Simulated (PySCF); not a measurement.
# 15N chemical shifts

[PySCF 2.14: coordinates at the GFN2-xTB level; NMR shieldings at PBE0/pcSseg-1/GIAO; rapidly exchanging positions averaged; one conformer; relativity neglected; in vacuum]

Shieldings were converted by a linear fit to measured shifts: 15N (scatter 6.3 ppm rms vs CH3NO2, solution or neat liquid). A few per cent of atoms miss by over 2 rms, more outside the fitted compound classes.

Task: Give the 15N shifts of `C=C/C=N\NC(C)C`, `CCCCn1ccc(C#N)n1`, `C/C=N/N([SiH3])CC(F)(F)F`, `O=C1NC=C2C(=O)NC=C12`, `C[Si](C)(C)c1ccnnc1`, `C[C@@H]1N[SiH2]N[C@@H]1C(F)(F)F`, `C[C@@H](Cl)C#N`, `C=CCN(N)C1CC1`.

Result: 
```json
{"compound": "[CH2:1]=[CH:2]/[CH:3]=[N:4]\\[NH:5][CH:6]([CH3:7])[CH3:8]", "environment": "N4: imine nitrogen", "δ (ppm)": "-48.2"}
{"compound": "[CH2:1]=[CH:2]/[CH:3]=[N:4]\\[NH:5][CH:6]([CH3:7])[CH3:8]", "environment": "N5: nitrogen bonded to O or N", "δ (ppm)": "-249.7"}
{"compound": "[CH3:1][CH2:2][CH2:3][CH2:4][n:5]1[cH:6][cH:7][c:8]([C:9]#[N:10])[n:11]1", "environment": "N11: pyridine-type nitrogen of an azole", "δ (ppm)": "-60.2"}
{"compound": "[CH3:1][CH2:2][CH2:3][CH2:4][n:5]1[cH:6][cH:7][c:8]([C:9]#[N:10])[n:11]1", "environment": "N10: nitrile nitrogen", "δ (ppm)": "-101.2"}
{"compound": "[CH3:1][CH2:2][CH2:3][CH2:4][n:5]1[cH:6][cH:7][c:8]([C:9]#[N:10])[n:11]1", "environment": "N5: pyrrole-type ring nitrogen", "δ (ppm)": "-168.8"}
{"compound": "[CH3:1]/[CH:2]=[N:3]/[N:4]([SiH3:5])[CH2:6][C:7]([F:8])([F:9])[F:10]", "environment": "N3: imine nitrogen", "δ (ppm)": "-36.3"}
{"compound": "[CH3:1]/[CH:2]=[N:3]/[N:4]([SiH3:5])[CH2:6][C:7]([F:8])([F:9])[F:10]", "environment": "N4: nitrogen bonded to O or N", "δ (ppm)": "-293.2"}
{"compound": "O=C1NC=C2C(=O)NC=C12", "environment": "amide-type nitrogen (×2)", "δ (ppm)": "-232.9"}
{"compound": "[CH3:1][Si:2]([CH3:3])([CH3:4])[c:5]1[cH:6][cH:7][n:8][n:9][cH:10]1", "environment": "N8: pyridine-type ring nitrogen", "δ (ppm)": "36.0"}
{"compound": "[CH3:1][Si:2]([CH3:3])([CH3:4])[c:5]1[cH:6][cH:7][n:8][n:9][cH:10]1", "environment": "N9: pyridine-type ring nitrogen", "δ (ppm)": "31.0"}
{"compound": "[CH3:1][C@@H:2]1[NH:3][SiH2:4][NH:5][C@@H:6]1[C:7]([F:8])([F:9])[F:10]", "environment": "N3: nitrogen bonded to C, Si, H, in a 5-membered ring", "δ (ppm)": "-362.6"}
{"compound": "[CH3:1][C@@H:2]1[NH:3][SiH2:4][NH:5][C@@H:6]1[C:7]([F:8])([F:9])[F:10]", "environment": "N5: nitrogen bonded to C, Si, H, in a 5-membered ring", "δ (ppm)": "-371.5"}
{"compound": "C[C@@H](Cl)C#N", "environment": "nitrile nitrogen", "δ (ppm)": "-109.2"}
{"compound": "[CH2:1]=[CH:2][CH2:3][N:4]([NH2:5])[CH:6]1[CH2:7][CH2:8]1", "environment": "N4: nitrogen bonded to O or N", "δ (ppm)": "-297.1"}
{"compound": "[CH2:1]=[CH:2][CH2:3][N:4]([NH2:5])[CH:6]1[CH2:7][CH2:8]1", "environment": "N5: nitrogen bonded to O or N", "δ (ppm)": "-299.0"}
```

Timing: 8 timed runs behind this (PBE0/pcSseg-1 NMR shielding; inputs of 9 to 22 atoms) took 8.6 s to 3.4 min of wall time each (median 41 s), on one thread of various Arm Neoverse and Intel Xeon processors (where recorded). Some hosts were shared with other jobs.
